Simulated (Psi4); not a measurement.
# SiH2F2 (SMILES F[SiH2]F): B3LYP/6-31G(d) (spherical functions)

What is the vertical electron affinity of SiH2F2 at B3LYP/6-31G* (spherical functions)? 

The results are computed with Psi4 1.11.

### Step 1. The structure to begin with

SiH2F2: 5 atoms, total charge 0, spin state singlet. SMILES: `F[SiH2]F`. The shape is that of a PBE0-D4/def2-TZVP optimisation.

Bond lengths: F1–Si2 1.586 Å, Si2–F3 1.586 Å, Si2–H4 1.474 Å, Si2–H5 1.474 Å. Angles: F1–Si2–F3 108.0°, F1–Si2–H4 108.5°, F1–Si2–H5 108.5°, F3–Si2–H4 108.5°, F3–Si2–H5 108.5°, H4–Si2–H5 114.6°.

### Step 2. Energy and forces at B3LYP/6-31G(d) (spherical functions)

f2h2si.xyz reads:

```xyz
5
F2H2Si
F     -1.079010     0.538200     0.980720
Si    -0.005220    -0.000540    -0.054090
F      1.247630    -0.520590     0.766910
H     -0.590470    -1.138740    -0.786300
H      0.427070     1.121680    -0.907250
```

calc.py reads:

```python
import psi4

psi4.set_memory(2200000000)
psi4.set_num_threads(1)
psi4.set_output_file('run.log', False)

with open('f2h2si.xyz') as f:
    atoms = ''.join(f.readlines()[2:])
mol = psi4.geometry('0 1\n' + atoms + 'symmetry c1\nno_reorient\nno_com')

psi4.set_options({
    'puream': True,
    'e_convergence': 1e-09,
    'd_convergence': 1e-08,
    'scf_type': 'pk',
    'dft_radial_points': 99,
    'dft_spherical_points': 590,
})

result, w = psi4.gradient('b3lyp/6-31G*', return_wfn=True)
psi4.oeprop(w, 'QUADRUPOLE', 'DIPOLE', 'WIBERG_LOWDIN_INDICES', title='B3LYP')
print('gradient / Eh bohr^-1')
print(result.np.round(6))
print(f'energy = {w.energy():.10f} Eh')
```

Started as:

```bash
$ python calc.py
```

run.log:

```text
[...]
  Running in c1 symmetry.
[...]
  Nuclear repulsion =  118.741930693433218
[...]
  Multiplicity = 1
[...]
  Nalpha       = 17
  Nbeta        = 17
[...]
    Number of basis functions: 50
[...]
   @RKS iter   1:  -490.40946412429446   -4.14484e-01   9.74153e-03 ADIIS/DIIS
[...]
   @RKS iter  10:  -490.48484548821176   -6.25278e-13   1.95349e-09 DIIS
[...]
    Orbital Energies [Eh]
    ---------------------
    Doubly Occupied:
       1A    -66.197471     2A    -24.693875     3A    -24.693839
       4A     -5.350101     5A     -3.710607     6A     -3.708764
       7A     -3.706184     8A     -1.202926     9A     -1.184787
      10A     -0.576942    11A     -0.492292    12A     -0.475397
      13A     -0.471470    14A     -0.428049    15A     -0.418308
      16A     -0.412838    17A     -0.347476
[...]
  @RKS Final Energy:  -490.48484548821176
   => Energetics <=
    Nuclear Repulsion Energy =            118.7419306934332184
    One-Electron Energy =                -917.6558554155560614
    Two-Electron Energy =                 342.9242103199458711
    DFT Exchange-Correlation Energy =     -34.4951310860347817
    Empirical Dispersion Energy =           0.0000000000000000
    VV10 Nonlocal Energy =                  0.0000000000000000
    Total Energy =                       -490.4848454882117608
[...]
  -Total Gradient:
     Atom            X                  Y                   Z
    ------   -----------------  -----------------  -----------------
       1        0.009114349846    -0.004554456611    -0.008435590453
       2        0.001063683052     0.000115669000     0.011069358868
       3       -0.010562413298     0.004400102920    -0.006623385819
       4        0.000474691567     0.000646662768     0.001962428157
       5       -0.000090020269    -0.000607945346     0.002030268539
[...]
 Multipole Moments:
 ------------------------------------------------------------------------------------
     Multipole            Electronic (a.u.)      Nuclear  (a.u.)        Total (a.u.)
 ------------------------------------------------------------------------------------
 L = 1.  Multiply by 2.5417464519 to convert [e a0] to [Debye]
 Dipole X            :         -2.4743689            2.4209281           -0.0534407
 Dipole Y            :         -0.2585437            0.2529776           -0.0055660
 Dipole Z            :        -25.6452989           25.0915189           -0.5537800
 Magnitude           :                                                    0.5563804
 L = 2.  Multiply by 1.3450342976 to convert [e a0^2] to [Debye ang]
 Quadrupole XX       :       -107.9451411           89.3445204          -18.6006207
 Quadrupole XY       :         36.2126651          -35.4270158            0.7856493
[...]
```

The script printed:

```text
gradient / Eh bohr^-1
[[ 9.1140e-03 -4.5540e-03 -8.4360e-03]
 [ 1.0640e-03  1.1600e-04  1.1069e-02]
 [-1.0562e-02  4.4000e-03 -6.6230e-03]
 [ 4.7500e-04  6.4700e-04  1.9620e-03]
 [-9.0000e-05 -6.0800e-04  2.0300e-03]]
energy = -490.4848454882 Eh
```

Run time: 6.6 s. Hardware: 1 thread of Intel Xeon 6975P-C (Granite Rapids), shared host; peak memory 0.58 GiB.

### Step 3. The doublet anion at the same level

input.inp reads:

```
memory 2200 MB

molecule {
  -1 2
  F     -1.079010     0.538200     0.980720
  Si    -0.005220    -0.000540    -0.054090
  F      1.247630    -0.520590     0.766910
  H     -0.590470    -1.138740    -0.786300
  H      0.427070     1.121680    -0.907250
  symmetry c1
  no_reorient
  no_com
}

set {
  basis                6-31G*
  reference            uks
  puream               true
  e_convergence        1e-09
  d_convergence        1e-08
  scf_type             pk
  dft_radial_points    99
  dft_spherical_points 590
  maxiter              100
}

E = gradient("b3lyp")
print_variables()
```

Started as:

```bash
$ psi4 input.inp input.out -n 1
```

input.out:

```text
[...]
  Running in c1 symmetry.
[...]
  Nuclear repulsion =  118.741930693433218
[...]
  Multiplicity = 2
[...]
  Nalpha       = 18
  Nbeta        = 17
[...]
    Number of basis functions: 50
[...]
   @UKS iter   1:  -490.23850366947187   -2.43523e-01   1.16077e-02 ADIIS/DIIS
[...]
   @UKS iter  11:  -490.37866437411958   -2.95586e-12   4.54931e-09 DIIS
[...]
   @S^2 Observed:                7.513160335E-01
[...]
    Orbital Energies [Eh]
    ---------------------
    Alpha Occupied:
       1A    -65.937601     2A    -24.449063     3A    -24.449028
       4A     -5.088015     5A     -3.447511     6A     -3.447446
       7A     -3.445472     8A     -0.962981     9A     -0.945055
      10A     -0.336727    11A     -0.256237    12A     -0.236980
      13A     -0.233900    14A     -0.190847    15A     -0.182198
      16A     -0.173852    17A     -0.105228    18A      0.188773
    Alpha Virtual:
      19A      0.251092    20A      0.326271    21A      0.329082
      22A      0.375758    23A      0.434929    24A      0.537413
      25A      0.540806    26A      0.832939    27A      0.843932
[...]
  @UKS Final Energy:  -490.37866437411958
   => Energetics <=
    Nuclear Repulsion Energy =            118.7419306934332184
    One-Electron Energy =                -925.9248878694747873
    Two-Electron Energy =                 351.4927395842615852
    DFT Exchange-Correlation Energy =     -34.6884467823396037
    Empirical Dispersion Energy =           0.0000000000000000
    VV10 Nonlocal Energy =                  0.0000000000000000
    Total Energy =                       -490.3786643741195803
[...]
 Multipole Moments:
 ------------------------------------------------------------------------------------
     Multipole            Electronic (a.u.)      Nuclear  (a.u.)        Total (a.u.)
 ------------------------------------------------------------------------------------
 L = 1.  Multiply by 2.5417464519 to convert [e a0] to [Debye]
 Dipole X            :         -2.4241032            2.4209281           -0.0031751
 Dipole Y            :         -0.2533091            0.2529776           -0.0003315
 Dipole Z            :        -25.1244431           25.0915189           -0.0329242
 Magnitude           :                                                    0.0330786
[...]
  -Total Gradient:
     Atom            X                  Y                   Z
    ------   -----------------  -----------------  -----------------
       1        0.013437087114    -0.008840247607    -0.052168297667
       2        0.009045332965     0.000948342932     0.093788129784
       3       -0.023174310100     0.007820813545    -0.048799760940
       4        0.002389984742     0.004576092018     0.003348020594
       5       -0.001697840289    -0.004504971856     0.003834611480
[...]
```

It took 9.9 s on 1 thread of Intel Xeon 6975P-C (Granite Rapids), shared host; peak memory 0.58 GiB.

### Step 4. Summary of results

Level: B3LYP/6-31G* (spherical functions).

| quantity | value |
| --- | --- |
| singlet SiH2F2: total energy | -490.48485 Eh |
| singlet SiH2F2: dipole moment | 1.41 D |
| singlet SiH2F2: HOMO energy | -9.46 eV |
| singlet SiH2F2: LUMO energy | 0.67 eV |
| singlet SiH2F2: HOMO–LUMO gap | 10.12 eV |
| singlet SiH2F2: largest force on an atom | 0.680 eV/Å |
| doublet anion: total energy | -490.37866 Eh |
| doublet anion: HOMO energy (highest over α and β) | 5.14 eV |
| doublet anion: LUMO energy (lowest over α and β) | 6.83 eV |
| doublet anion: ⟨S²⟩ | 0.751 |
| doublet anion: largest force on an atom | 4.845 eV/Å |
| vertical electron affinity (to the doublet anion) | -2.889 eV |

**Reading.** The anion lies 2.89 eV (279 kJ/mol) above the neutral: the electron isn't bound at this level, and such a value depends on the basis. Without diffuse functions anions come out too high. The largest force (singlet SiH2F2) is 0.68 eV/Å: the shape isn't a stationary point for this species at this level. The HOMO (doublet anion) lies at positive energy, 5.14 eV; only total energies tell whether the electron is bound.
